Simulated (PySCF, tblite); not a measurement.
# SiH₃+: Lewis adducts, NMR shifts, part 2 of 4

tblite 0.8.0 and PySCF 2.14.0. Atoms count from 0. Earlier steps stand in the parts before.

## Step 14: Harmonic vibrations with GFN2-xTB

Job settings and geometry (Å):

```
{"job": {"kind": "ir", "xc": "GFN2-xTB", "basis": "xTB"}, "charge": 0, "multiplicity": 1}
Si    -0.044774     0.019340    -0.271693
H     -0.145035     1.410091     0.140423
H     -1.119546    -0.814442     0.242256
H      1.278291    -0.549116    -0.069710
F     -0.254643     0.039562    -1.863759
```

Standard output:

```text
mode    cm-1     km/mol
  1     569.7     80.38
  2     570.0     80.44
  3     777.6    228.19
  4     778.3    228.14
  5     788.0    163.91
  6     831.3    279.99
  7    2342.9    374.02
  8    2343.5    373.26
  9    2363.7     44.74
ZPE 67.978  H(298)-E 79.671  G(298)-E 7.563 kJ/mol  S 241.85 J/(mol K)
```

The strongest bands and the atoms that carry them (share of the mass-weighted mode):

```
cm⁻¹  km/mol                      atoms
 570    80.4  H3 58 %, H1 18 %, H2 11 %
 570    80.4           H2 47 %, H1 40 %
 778   228.2           H2 48 %, H3 46 %
 778   228.1  H1 61 %, H3 18 %, H2 16 %
 788   163.9  H1 31 %, H2 31 %, H3 31 %
 831   280.0          F4 56 %, Si0 42 %
2343   374.0           H2 54 %, H3 41 %
2344   373.3  H1 60 %, H3 24 %, H2 12 %
```

## Step 15: Relaxing the molecule at PBE0-D3(BJ)/def2-SVP

This step treats SiH₃F, `F[SiH3]`.

Job settings and geometry (Å):

```
{"job": {"xc": "PBE0", "basis": "def2-SVP", "d3": "d3bj", "grid": 1, "kind": "geom"}, "charge": 0, "multiplicity": 1}
Si    -0.044774     0.019340    -0.271693
H     -0.145035     1.410091     0.140423
H     -1.119546    -0.814442     0.242256
H      1.278291    -0.549116    -0.069710
F     -0.254643     0.039562    -1.863759
```

Standard output:

```text
step   0  E = -390.78054482  max force = 0.018273
step   1  E = -390.78369325  max force = 0.002507
step   2  E = -390.78378212  max force = 0.000349
step   3  E = -390.78378520  max force = 0.000100
optimisation converged
```

It took 1.9 s on 1 thread of Arm Neoverse V1, shared host.

Relaxation path:

| step | energy from step 0 (eV) | largest force component (eV/Å) |
| --- | --- | --- |
| 0 | 0.0000 | 0.9396 |
| 1 | -0.0857 | 0.1289 |
| 2 | -0.0881 | 0.0179 |
| 3 | -0.0882 | 0.0051 |

Close pairs (by a distance rule), those that changed most:

| bond | before (Å) | after (Å) | change (Å) |
| --- | --- | --- | --- |
| Si0–H1 | 1.454 | 1.489 | +0.035 |
| Si0–H3 | 1.454 | 1.489 | +0.035 |
| Si0–H2 | 1.454 | 1.489 | +0.035 |
| Si0–F4 | 1.606 | 1.625 | +0.019 |

The end geometry stands in the next job.

| at the end point | value |
| --- | --- |
| point group (found at 0.08 Å tolerance) | C3v |
| rotational constants (GHz, main isotopes) | 83.878, 13.839, 13.839 |
| dipole moment (D) | 1.42 |

## Step 16: Single point (SiH₃F): wB97X-D3(BJ)/ma-def2-TZVP

Geometry: PBE0-D3(BJ)/def2-SVP.

Job settings and geometry (Å):

```
{"job": {"kind": "sp", "xc": "wB97X", "basis": "ma-def2-TZVP", "d3": "d3bj", "grid": 2}, "charge": 0, "multiplicity": 1}
Si    -0.051546     0.020740    -0.324244
H     -0.131814     1.419005     0.181588
H     -1.113975    -0.817422     0.297219
H      1.292861    -0.555073    -0.043854
F     -0.283118     0.038202    -1.932359
```

Standard output:

```text
coarse grid: 4576 points
cycle   1  E = -391.2202256314  dE = -1.890e-01  |g| = 5.449e-01  |ddm| = 1.461e+00
cycle   2  E = -391.2146025389  dE =  5.623e-03  |g| = 6.567e-01  |ddm| = 5.324e-01
cycle   3  E = -391.2729332275  dE = -5.833e-02  |g| = 2.968e-02  |ddm| = 2.426e-01
cycle   4  E = -391.2731605868  dE = -2.274e-04  |g| = 1.016e-02  |ddm| = 3.456e-02
cycle   5  E = -391.2731844240  dE = -2.384e-05  |g| = 1.935e-03  |ddm| = 9.978e-03
cycle   6  E = -391.2731853320  dE = -9.080e-07  |g| = 3.950e-04  |ddm| = 2.164e-03
final grid: 39648 points
cycle   7  E = -391.2762619715  dE = -1.375e-05  |g| = 6.607e-03  |ddm| = 7.643e-03
cycle   8  E = -391.2762604770  dE =  1.494e-06  |g| = 7.381e-03  |ddm| = 4.755e-03
cycle   9  E = -391.2762674227  dE = -6.946e-06  |g| = 1.386e-04  |ddm| = 2.542e-03
cycle  10  E = -391.2762674270  dE = -4.350e-09  |g| = 3.572e-05  |ddm| = 1.402e-04
converged SCF energy = -391.2762674270
```

Run time: 1 s. Hardware: 1 thread of Arm Neoverse V1, shared host.

## Step 17: Geometry optimisation with GFN2-xTB

This step treats SiH₃Br, `[SiH3]Br`.

Job settings and geometry (Å):

```
{"job": {"kind": "relax", "xc": "GFN2-xTB", "basis": "xTB"}, "charge": 0, "multiplicity": 1}
Si     0.021300    -0.003700    -0.016800
H     -0.155600     1.482300    -0.040700
H     -1.173800    -0.870300     0.079700
H      1.349000    -0.589300    -0.113700
Br     0.100000    -0.253800     2.410200
```

Standard output:

```text
step      E/eV     max force
  0    -200.57310    2.884
  1    -200.72766    2.498
  2    -201.01609    2.121
  3    -201.06613    0.653
  4    -201.09527    0.577
  5    -201.15214    0.666
  6    -201.16667    0.383
  7    -201.17289    0.106
  8    -201.17356    0.099
  9    -201.17423    0.097
 10    -201.17523    0.126
 11    -201.17641    0.134
 12    -201.17739    0.119
 13    -201.17796    0.072
 14    -201.17818    0.049
 15    -201.17826    0.026
 16    -201.17828    0.011
 17    -201.17828    0.011
 18    -201.17830    0.016
 19    -201.17831    0.018
 20    -201.17832    0.011
 21    -201.17832    0.002
```

The steps of the relaxation:

```
step  energy from step 0 (eV)  largest force (eV/Å)
   0                   0.0000                2.8838
   1                  -0.1546                2.4976
   2                  -0.4430                2.1214
   3                  -0.4930                0.6532
   4                  -0.5222                0.5770
   5                  -0.5790                0.6658
   6                  -0.5936                0.3834
   7                  -0.5998                0.1061
   8                  -0.6005                0.0991
   9                  -0.6011                0.0972
  10                  -0.6021                0.1265
  11                  -0.6033                0.1341
  12                  -0.6043                0.1189
  13                  -0.6049                0.0723
  14                  -0.6051                0.0495
  15                  -0.6052                0.0260
  16                  -0.6052                0.0112
  17                  -0.6052                0.0114
  18                  -0.6052                0.0157
  19                  -0.6052                0.0183
  20                  -0.6052                0.0109
  21                  -0.6052                0.0024
```

Distances of close pairs at the start and the end, largest changes first:

| bond | before (Å) | after (Å) | change (Å) |
| --- | --- | --- | --- |
| Si0–Br4 | 2.441 | 2.211 | -0.231 |
| Si0–H1 | 1.497 | 1.453 | -0.043 |
| Si0–H2 | 1.479 | 1.453 | -0.026 |
| Si0–H3 | 1.454 | 1.454 | -0.001 |

The final coordinates are the input of the step that follows.

## Step 18: Vibrational analysis with GFN2-xTB

Job settings and geometry (Å):

```
{"job": {"kind": "ir", "xc": "GFN2-xTB", "basis": "xTB"}, "charge": 0, "multiplicity": 1}
Si     0.017385    -0.034881     0.256934
H     -0.150907     1.376941    -0.044860
H     -1.132723    -0.838492    -0.122656
H      1.275178    -0.575679    -0.231403
Br     0.131912    -0.162691     2.460768
```

Standard output:

```text
mode    cm-1     km/mol
  1     429.7      6.16
  2     559.4     66.02
  3     559.9     65.97
  4     777.7    160.56
  5     777.9    159.64
  6     791.1    753.20
  7    2352.2    286.16
  8    2352.9    288.34
  9    2361.8     95.75
ZPE 65.572  H(298)-E 77.851  G(298)-E -1.029 kJ/mol  S 264.57 J/(mol K)
```

Which atoms move in the most intense modes:

```
cm⁻¹  km/mol                      atoms
 559    66.0           H2 52 %, H1 36 %
 560    66.0           H3 57 %, H1 26 %
 778   160.6           H3 49 %, H1 42 %
 778   159.6  H2 59 %, H1 22 %, H3 16 %
 791   753.2  H3 31 %, H1 31 %, H2 31 %
2352   286.2           H3 68 %, H2 19 %
2353   288.3           H1 52 %, H2 43 %
2362    95.8  H1 36 %, H2 35 %, H3 28 %
```

## Step 19: Optimising the geometry at PBE0-D3(BJ)/def2-SVP

This step treats SiH3Br, `[SiH3]Br`.

Job settings and geometry (Å):

```
{"job": {"xc": "PBE0", "basis": "def2-SVP", "d3": "d3bj", "grid": 1, "kind": "geom"}, "charge": 0, "multiplicity": 1}
Si     0.017385    -0.034881     0.256934
H     -0.150907     1.376941    -0.044860
H     -1.132723    -0.838492    -0.122656
H      1.275178    -0.575679    -0.231403
Br     0.131912    -0.162691     2.460768
```

Standard output:

```text
step   0  E = -2864.65496447  max force = 0.015434
step   1  E = -2864.65744584  max force = 0.000544
step   2  E = -2864.65745087  max force = 0.000102
optimisation converged
```

Run time: 3.5 s. Hardware: 1 thread of Arm Neoverse V1, shared host.

The steps of the relaxation:

```
step  energy from step 0 (eV)  largest force component (eV/Å)
   0                   0.0000                          0.7936
   1                  -0.0675                          0.0280
   2                  -0.0677                          0.0052
```

Distances of close pairs at the start and the end, largest changes first:

```csv
bond,before (Å),after (Å),change (Å)
Si0–H2,1.453,1.489,+0.035
Si0–H1,1.453,1.489,+0.035
Si0–H3,1.454,1.489,+0.035
Si0–Br4,2.211,2.226,+0.015
```

The final coordinates are the input of the step that follows.

```csv
at the end point,value
point group (found at 0.08 Å tolerance),C3v
"rotational constants (GHz, main isotopes)","84.005, 4.263, 4.263"
dipole moment (D),1.38
```

## Step 20: Single point (SiH3Br): wB97X-D3(BJ)/ma-def2-TZVP

Geometry: PBE0-D3(BJ)/def2-SVP.

Job settings and geometry (Å):

```
{"job": {"kind": "sp", "xc": "wB97X", "basis": "ma-def2-TZVP", "d3": "d3bj", "grid": 2}, "charge": 0, "multiplicity": 1}
Si     0.020993    -0.036159     0.307692
H     -0.157650     1.394916    -0.062656
H     -1.146701    -0.837424    -0.152254
H      1.277910    -0.569582    -0.286213
Br     0.164135    -0.190321     2.523516
```

Standard output:

```text
coarse grid: 21160 points
cycle   1  E = -2865.4195123400  dE = -1.188e+00  |g| = 3.316e-01  |ddm| = 1.636e+00
cycle   2  E = -2865.4371068130  dE = -1.759e-02  |g| = 1.813e-01  |ddm| = 3.717e-01
cycle   3  E = -2865.4431428054  dE = -6.036e-03  |g| = 1.978e-02  |ddm| = 1.369e-01
cycle   4  E = -2865.4432680261  dE = -1.252e-04  |g| = 8.153e-03  |ddm| = 2.174e-02
cycle   5  E = -2865.4432844729  dE = -1.645e-05  |g| = 1.962e-03  |ddm| = 9.600e-03
cycle   6  E = -2865.4432856238  dE = -1.151e-06  |g| = 4.718e-04  |ddm| = 2.725e-03
final grid: 41120 points
cycle   7  E = -2865.4432695276  dE = -6.588e-08  |g| = 3.575e-04  |ddm| = 7.362e-04
cycle   8  E = -2865.4432695390  dE = -1.140e-08  |g| = 2.850e-04  |ddm| = 3.889e-04
cycle   9  E = -2865.4432695457  dE = -6.623e-09  |g| = 2.067e-05  |ddm| = 1.377e-04
converged SCF energy = -2865.4432695457
```

It took 2 s on 1 thread of Arm Neoverse V1, shared host.

## Step 21: Relaxing the molecule with GFN2-xTB

This step treats C5H8NSi+, `[SiH3][n+]1ccccc1`.

Job settings and geometry (Å):

```
{"job": {"kind": "relax", "xc": "GFN2-xTB", "basis": "xTB"}, "charge": 1, "multiplicity": 1}
Si     0.021300    -0.003700    -0.016800
H     -0.155600     1.482300    -0.040700
H     -1.173800    -0.870300     0.079700
H      1.349000    -0.589300    -0.113700
N      0.079100    -0.200300     1.898900
C      0.162700    -1.400300     2.441500
C      0.233800    -1.595500     3.818600
C      0.206900    -0.478200     4.669200
C      0.108900     0.768300     4.082600
C      0.037400     0.859900     2.697500
H      0.194500    -2.259900     1.760300
H      0.299400    -2.619100     4.235700
H      0.228400    -0.598600     5.766900
H      0.074300     1.677600     4.686400
H     -0.036100     1.859400     2.206500
```

Standard output:

```text
step      E/eV     max force
  0    -517.75751    1.699
  1    -517.87675    1.338
  2    -517.96393    0.888
  3    -518.04230    0.516
  4    -518.06406    0.388
  5    -518.07962    0.347
  6    -518.09649    0.458
  7    -518.11322    0.444
  8    -518.12362    0.241
  9    -518.12983    0.196
 10    -518.13563    0.184
 11    -518.13989    0.174
 12    -518.14182    0.121
 13    -518.14262    0.081
 14    -518.14312    0.075
 15    -518.14359    0.078
 16    -518.14392    0.044
 17    -518.14411    0.044
 18    -518.14426    0.042
 19    -518.14437    0.030
 20    -518.14444    0.017
 21    -518.14448    0.020
 22    -518.14451    0.021
 23    -518.14454    0.020
 24    -518.14458    0.014
 25    -518.14461    0.013
 26    -518.14464    0.012
 27    -518.14465    0.011
 28    -518.14467    0.009
```

Relaxation path:

```
step  energy from step 0 (eV)  largest force (eV/Å)
   0                   0.0000                1.6989
   1                  -0.1192                1.3377
   2                  -0.2064                0.8884
   3                  -0.2848                0.5156
   4                  -0.3066                0.3879
   5                  -0.3221                0.3471
   6                  -0.3390                0.4580
   7                  -0.3557                0.4443
   8                  -0.3661                0.2407
   9                  -0.3723                0.1956
  10                  -0.3781                0.1836
  11                  -0.3824                0.1739
  12                  -0.3843                0.1207
  13                  -0.3851                0.0808
  14                  -0.3856                0.0747
  15                  -0.3861                0.0784
  16                  -0.3864                0.0436
  17                  -0.3866                0.0436
  18                  -0.3868                0.0416
  19                  -0.3869                0.0297
  20                  -0.3869                0.0174
  21                  -0.3870                0.0199
  22                  -0.3870                0.0212
  23                  -0.3870                0.0198
  24                  -0.3871                0.0145
  25                  -0.3871                0.0125
  26                  -0.3871                0.0122
  27                  -0.3871                0.0108
  28                  -0.3872                0.0086
```

Distances of close pairs at the start and the end, largest changes first:

```
  bond  before (Å)  after (Å)  change (Å)
Si0–N4       1.927      1.862      -0.065
Si0–H1       1.497      1.455      -0.042
C9–H14       1.116      1.079      -0.037
C6–H11       1.107      1.078      -0.029
C7–H12       1.104      1.079      -0.025
Si0–H2       1.479      1.457      -0.022
 N4–C5       1.320      1.337      +0.018
C5–H10       1.097      1.080      -0.018
```

The next job starts from the end point, and lists it.

## Step 22: Vibrational analysis with GFN2-xTB

Job settings and geometry (Å):

```
{"job": {"kind": "ir", "xc": "GFN2-xTB", "basis": "xTB"}, "charge": 1, "multiplicity": 1}
Si     0.006012    -0.034111     0.094270
H     -0.155975     1.398707    -0.100294
H     -1.157965    -0.857546    -0.205523
H      1.293678    -0.596722    -0.291317
N      0.083494    -0.176885     1.949068
C      0.175414    -1.396599     2.489827
C      0.233546    -1.590998     3.853294
C      0.196519    -0.483955     4.693112
C      0.104993     0.779225     4.123462
C      0.050809     0.891923     2.748794
H      0.201044    -2.226966     1.800257
H      0.306049    -2.590674     4.250089
H      0.238070    -0.604475     5.764646
H      0.075519     1.666444     4.735126
H     -0.021136     1.854987     2.267962
```

Standard output:

```text
mode    cm-1     km/mol
  1      37.6      0.43
  2     126.1      1.25
  3     231.1      0.37
  4     349.9     48.49
  5     351.4      0.06
  6     386.4      0.10
  7     566.3     47.73
  8     571.2     65.99
  9     610.7      0.52
 10     643.5     29.17
 11     674.5     32.91
 12     718.7    173.39
 13     726.1    159.76
 14     744.5     13.65
 15     785.1    269.49
 16     881.7      0.15
 17     916.5      0.60
 18     930.3      0.00
 19     946.8      0.08
 20    1001.0     11.86
 21    1084.0     19.89
 22    1095.8     70.28
 23    1107.6      1.53
 24    1157.1      0.25
 25    1202.5      3.94
 26    1267.4      9.02
 27    1319.9      1.20
 28    1409.9     43.31
 29    1431.8      5.24
 30    1552.8      1.44
 31    1581.4     75.75
 32    2332.7     18.77
 33    2344.1    218.29
 34    2358.3    187.96
 35    3090.0      0.09
 36    3100.6      0.16
 37    3105.5      0.99
 38    3119.6      3.58
 39    3121.8      3.13
ZPE 292.981  H(298)-E 315.126  G(298)-E 210.340 kJ/mol  S 351.45 J/(mol K)
```

Which atoms move in the most intense modes:

| cm⁻¹ | km/mol | atoms |
| --- | --- | --- |
| 571 | 66.0 | H2 43 %, H3 38 % |
| 719 | 173.4 | H1 59 %, H3 23 %, H2 13 % |
| 726 | 159.8 | H2 51 %, H3 42 % |
| 785 | 269.5 | H1 35 %, H2 30 %, H3 29 % |
| 1096 | 70.3 | N4 25 %, H11 21 %, H13 21 % |
| 1581 | 75.8 | C5 23 %, C9 21 %, C6 21 %, C8 21 % |
| 2344 | 218.3 | H2 53 %, H3 42 % |
| 2358 | 188.0 | H1 85 % |

## Step 23: Geometry optimisation at PBE0-D3(BJ)/def2-SVP

This step treats C₅H₈NSi+, `[SiH3][n+]1ccccc1`.

Settings changed since step 22:

```diff
@@ -1,2 +1,2 @@
-{"job": {"kind": "ir", "xc": "GFN2-xTB", "basis": "xTB"}, "charge": 1, "multiplicity": 1}
+{"job": {"xc": "PBE0", "basis": "def2-SVP", "d3": "d3bj", "grid": 1, "kind": "geom"}, "charge": 1, "multiplicity": 1}
 Si     0.006012    -0.034111     0.094270
```

Standard output:

```text
step   0  E = -538.68129155  max force = 0.009651
step   1  E = -538.68390231  max force = 0.002189
step   2  E = -538.68392968  max force = 0.000423
step   3  E = -538.68392952  max force = 0.000189
optimisation converged
```

Run time: 34 s. Hardware: 1 thread of Arm Neoverse V1, shared host; peak memory 0.6 GiB.

The steps of the relaxation:

| step | energy from step 0 (eV) | largest force component (eV/Å) |
| --- | --- | --- |
| 0 | 0.0000 | 0.4963 |
| 1 | -0.0710 | 0.1126 |
| 2 | -0.0718 | 0.0218 |
| 3 | -0.0718 | 0.0097 |

Distances of close pairs at the start and the end, largest changes first:

```csv
bond,before (Å),after (Å),change (Å)
Si0–H1,1.455,1.480,+0.025
Si0–H3,1.457,1.481,+0.024
Si0–H2,1.457,1.481,+0.024
N4–C9,1.335,1.350,+0.015
N4–C5,1.337,1.352,+0.014
C5–H10,1.080,1.093,+0.014
C7–H12,1.079,1.093,+0.013
C9–H14,1.079,1.092,+0.013
```

The next job starts from the end point, and lists it.

```
                         at the end point                value
rotational constants (GHz, main isotopes)  5.481, 1.550, 1.226
```

## Step 24: Single point (C5H8NSi+): wB97X-D3(BJ)/ma-def2-TZVP

Geometry: PBE0-D3(BJ)/def2-SVP.

Job settings and geometry (Å):

```
{"job": {"kind": "sp", "xc": "wB97X", "basis": "ma-def2-TZVP", "d3": "d3bj", "grid": 2}, "charge": 1, "multiplicity": 1}
Si     0.018963    -0.022725     0.101719
H     -0.139267     1.434787    -0.098146
H     -1.152295    -0.836141    -0.298903
H      1.311651    -0.575437    -0.365184
N      0.082872    -0.190523     1.961431
C      0.170504    -1.425989     2.502962
C      0.227239    -1.607117     3.872325
C      0.191864    -0.486485     4.703699
C      0.101210     0.783210     4.135419
C      0.048023     0.900024     2.757058
H      0.193908    -2.270584     1.809156
H      0.297830    -2.617320     4.278506
H      0.234918    -0.603619     5.789124
H      0.070780     1.683426     4.751152
H     -0.024225     1.871085     2.262607
```

Standard output:

```text
coarse grid: 13080 points
cycle   1  E = -539.5620742749  dE =  1.556e+00  |g| = 4.009e-01  |ddm| = 3.289e+00
cycle   2  E = -539.5941302244  dE = -3.206e-02  |g| = 3.248e-01  |ddm| = 1.445e+00
cycle   3  E = -539.6172889776  dE = -2.316e-02  |g| = 8.530e-02  |ddm| = 3.089e-01
cycle   4  E = -539.6189290869  dE = -1.640e-03  |g| = 3.015e-02  |ddm| = 3.711e-01
cycle   5  E = -539.6191133804  dE = -1.843e-04  |g| = 5.799e-03  |ddm| = 1.219e-01
cycle   6  E = -539.6191211881  dE = -7.808e-06  |g| = 1.687e-03  |ddm| = 2.735e-02
final grid: 121936 points
cycle   7  E = -539.5990054970  dE = -4.708e-05  |g| = 2.967e-03  |ddm| = 1.927e-01
cycle   8  E = -539.5990065871  dE = -1.090e-06  |g| = 2.138e-03  |ddm| = 2.507e-02
cycle   9  E = -539.5990074827  dE = -8.956e-07  |g| = 3.851e-04  |ddm| = 2.694e-03
cycle  10  E = -539.5990075161  dE = -3.336e-08  |g| = 1.777e-04  |ddm| = 1.955e-03
cycle  11  E = -539.5990075228  dE = -6.677e-09  |g| = 4.268e-05  |ddm| = 3.524e-04
converged SCF energy = -539.5990075228
```

Run time: 25 s. Hardware: 1 thread of Arm Neoverse V1, shared host; peak memory 1.3 GiB.

## Step 25: Single point (C5H5N): wB97X-D3(BJ)/ma-def2-TZVP

Geometry: PBE0-D3(BJ)/def2-SVP.

Job settings and geometry (Å):

```
{"job": {"kind": "sp", "xc": "wB97X", "basis": "ma-def2-TZVP", "d3": "d3bj", "grid": 2}, "charge": 0, "multiplicity": 1}
N     -1.575765    -0.277195    -0.003234
C     -0.700718    -1.279422     0.004934
C      0.682389    -1.094900     0.004083
C      1.175933     0.207261    -0.005806
C      0.267269     1.262559    -0.014389
C     -1.095687     0.963619    -0.012660
H     -1.119885    -2.292615     0.012681
H      1.353871    -1.956228     0.011096
H      2.252352     0.396740    -0.006782
H      0.604456     2.301354    -0.022361
H     -1.835396     1.772998    -0.019360
```

Standard output:

```text
coarse grid: 9592 points
cycle   1  E = -248.4691008001  dE =  1.274e+00  |g| = 3.192e-01  |ddm| = 2.706e+00
cycle   2  E = -248.4856117735  dE = -1.651e-02  |g| = 2.664e-01  |ddm| = 6.411e-01
cycle   3  E = -248.4986601101  dE = -1.305e-02  |g| = 5.624e-02  |ddm| = 2.008e-01
cycle   4  E = -248.4993832796  dE = -7.232e-04  |g| = 1.979e-02  |ddm| = 9.807e-02
cycle   5  E = -248.4994797613  dE = -9.648e-05  |g| = 6.481e-03  |ddm| = 2.906e-02
cycle   6  E = -248.4994924282  dE = -1.267e-05  |g| = 1.368e-03  |ddm| = 1.010e-02
cycle   7  E = -248.4994933531  dE = -9.249e-07  |g| = 6.873e-04  |ddm| = 4.314e-03
final grid: 93896 points
cycle   8  E = -248.4795312252  dE = -4.013e-05  |g| = 2.226e-03  |ddm| = 7.072e-02
cycle   9  E = -248.4795321849  dE = -9.596e-07  |g| = 1.238e-03  |ddm| = 5.725e-03
cycle  10  E = -248.4795325182  dE = -3.333e-07  |g| = 2.669e-04  |ddm| = 1.234e-03
cycle  11  E = -248.4795325367  dE = -1.848e-08  |g| = 1.357e-04  |ddm| = 5.516e-04
cycle  12  E = -248.4795325406  dE = -3.893e-09  |g| = 2.559e-05  |ddm| = 1.438e-04
converged SCF energy = -248.4795325406
```

Run time: 11 s. Hardware: 1 thread of Arm Neoverse V1, shared host; peak memory 0.97 GiB.

(Part 2 of 4 ends here.)
